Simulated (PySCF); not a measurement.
Species: β–propiolactone, C3H4O2.
Numbering: `[O:1]=[C:2]1[CH2:3][CH2:4][O:5]1` (hydrogens: H6, H7 on C3; H8, H9 on C4)

The same species was optimised twice, with GFN2-xTB and with PBE0-D3(BJ)/def2-SVP (PySCF), and the same property calculations (PySCF, gas phase) were run on both structures.

```csv
coordinate,GFN2-xTB,PBE0-D3(BJ)/def2-SVP,change
C3–H6 (Å),1.086,1.099,+0.013
C3–H7 (Å),1.086,1.099,+0.013
C4–H9 (Å),1.090,1.099,+0.009
C4–H8 (Å),1.090,1.099,+0.009
C4–O5 (Å),1.440,1.446,+0.006
C3–C4 (Å),1.533,1.528,-0.005
C2–C3 (Å),1.519,1.522,+0.003
C2–O5 (Å),1.357,1.360,+0.003
O1=C2 (Å),1.186,1.185,-0.001
O1–C2–O5 (°),129.4,128.1,-1.3
O1–C2–C3 (°),136.5,137.8,+1.3
C2–C3–H6 (°),114.7,114.0,-0.7
C4–C3–H7 (°),116.3,116.9,+0.6
C4–C3–H6 (°),116.3,116.9,+0.6
C2–C3–H7 (°),114.7,114.2,-0.5
H8–C4–H9 (°),110.5,110.1,-0.4
C2–O5–C4 (°),92.5,92.2,-0.3
```

Rotational constants: A = 12634, B = 5305, C = 3922 MHz (GFN2-xTB) against A = 12568, B = 5299, C = 3916 MHz (PBE0-D3(BJ)/def2-SVP). Point groups within 0.08 Å: Cs and Cs.

On the GFN2-xTB structure: lowest singlet, TDDFT (eV) 6.02 [PBE0/def2-SVPD]; lowest triplet, Tamm–Dancoff (eV) 5.47 [PBE0/def2-SVPD]; isotropic polarisability (au) 40.3 [PBE0/def2-SVPD]; HOMO (eV) -8.34 [PBE0/def2-SVPD]; LUMO (eV) 0.00 [PBE0/def2-SVPD]; dipole (D) 4.30 [PBE0/def2-SVPD]; HOMO (eV) -8.21 [PBE0/pcSseg-1]; LUMO (eV) 0.21 [PBE0/pcSseg-1]; dipole (D) 4.27 [PBE0/pcSseg-1]; GIAO shielding of O1 (ppm) -101.8 [PBE0/pcSseg-1]; GIAO shielding of C2 (ppm) 15.8 [PBE0/pcSseg-1]; GIAO shielding of C3 (ppm) 144.7 [PBE0/pcSseg-1]; GIAO shielding of C4 (ppm) 128.0 [PBE0/pcSseg-1]; GIAO shielding of O5 (ppm) 45.4 [PBE0/pcSseg-1]; O1s of O1 (eV) 538.14 [delta-SCF UKS SCAN, pcX-2 on the ionised atom, pcseg-1 elsewhere, spin-free X2C]; C1s of C2 (eV) 294.90 [delta-SCF UKS SCAN, pcX-2 on the ionised atom, pcseg-1 elsewhere, spin-free X2C]; C1s of C3 (eV) 291.80 [delta-SCF UKS SCAN, pcX-2 on the ionised atom, pcseg-1 elsewhere, spin-free X2C]; C1s of C4 (eV) 293.06 [delta-SCF UKS SCAN, pcX-2 on the ionised atom, pcseg-1 elsewhere, spin-free X2C]; O1s of O5 (eV) 539.51 [delta-SCF UKS SCAN, pcX-2 on the ionised atom, pcseg-1 elsewhere, spin-free X2C].

Question: What do these properties become on the PBE0-D3(BJ)/def2-SVP structure?

Answer: 
| property | level | on GFN2-xTB | on PBE0-D3(BJ)/def2-SVP | change |
| --- | --- | --- | --- | --- |
| lowest singlet, TDDFT (eV) | PBE0/def2-SVPD | 6.02 | 6.02 | 0.00 |
| lowest triplet, Tamm–Dancoff (eV) | PBE0/def2-SVPD | 5.47 | 5.48 | +0.01 |
| isotropic polarisability (au) | PBE0/def2-SVPD | 40.3 | 40.6 | +0.3 |
| HOMO (eV) | PBE0/def2-SVPD | -8.34 | -8.35 | -0.01 |
| LUMO (eV) | PBE0/def2-SVPD | 0.00 | -0.02 | -0.02 |
| dipole (D) | PBE0/def2-SVPD | 4.30 | 4.32 | +0.02 |
| energy, GFN2-xTB geometry as zero (kcal/mol) | PBE0/def2-SVPD | 0.0 | -0.3 | -0.3 |
| HOMO (eV) | PBE0/pcSseg-1 | -8.21 | -8.22 | -0.01 |
| LUMO (eV) | PBE0/pcSseg-1 | 0.21 | 0.20 | -0.01 |
| dipole (D) | PBE0/pcSseg-1 | 4.27 | 4.29 | +0.02 |
| energy, GFN2-xTB geometry as zero (kcal/mol) | PBE0/pcSseg-1 | 0.0 | -0.1 | -0.1 |
| GIAO shielding of O1 (ppm) | PBE0/pcSseg-1 | -101.8 | -101.3 | +0.5 |
| GIAO shielding of C2 (ppm) | PBE0/pcSseg-1 | 15.8 | 15.8 | 0.0 |
| GIAO shielding of C3 (ppm) | PBE0/pcSseg-1 | 144.7 | 143.7 | -1.0 |
| GIAO shielding of C4 (ppm) | PBE0/pcSseg-1 | 128.0 | 126.6 | -1.4 |
| GIAO shielding of O5 (ppm) | PBE0/pcSseg-1 | 45.4 | 41.5 | -3.9 |
| O1s of O1 (eV) | delta-SCF UKS SCAN, pcX-2 on the ionised atom, pcseg-1 elsewhere, spin-free X2C | 538.14 | 538.13 | -0.01 |
| C1s of C2 (eV) | delta-SCF UKS SCAN, pcX-2 on the ionised atom, pcseg-1 elsewhere, spin-free X2C | 294.90 | 294.89 | -0.01 |
| C1s of C3 (eV) | delta-SCF UKS SCAN, pcX-2 on the ionised atom, pcseg-1 elsewhere, spin-free X2C | 291.80 | 291.88 | +0.08 |
| C1s of C4 (eV) | delta-SCF UKS SCAN, pcX-2 on the ionised atom, pcseg-1 elsewhere, spin-free X2C | 293.06 | 293.10 | +0.04 |
| O1s of O5 (eV) | delta-SCF UKS SCAN, pcX-2 on the ionised atom, pcseg-1 elsewhere, spin-free X2C | 539.51 | 539.46 | -0.05 |

The heavy atoms differ by 0.008 Å rms after alignment. Among all bonds C3–H6 and C3–H7 change most and about equally (+0.013 Å). Changes are differences of the printed values. Neither structure is proved a minimum here.

Time and hardware: 7 timed runs behind this (inputs of 9 atoms) took 6 to 43 s of wall time each (median 20 s), on one thread (processor not recorded). Of these: PBE0/pcSseg-1 NMR shielding (2 runs), 6 to 9.1 s each; TDDFT PBE0/def2-SVPD (2 runs), 9.2 to 43 s each; PBE0-D3(BJ)/def2-SVP geometry optimisation, 30 s. The times give a sense of scale, and aren't a controlled comparison.
